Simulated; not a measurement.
OS, SMILES `O=S` (charge 0, multiplicity 3).

Cartesian coordinates (Å):
```xyz
2

O      0.7450     0.0000     0.0000
S     -0.7450     0.0000     0.0000
```
Charge 0, spin multiplicity 3.

Give the CASSCF energy and the corrected energy for the program with frozen-core fic-MRCISD+Q@CASSCF(2e,2o)/cc-pVTZ // B3LYP-D3(BJ)/def2-TZVP.


A triplet with two electrons in two orbitals is a single configuration, so both active orbitals are singly occupied by construction and the CASSCF equals ROHF. The CASSCF energy is -472.3853 Ha and the corrected energy is -472.7971 Ha. The weight of the reference is 0.899.
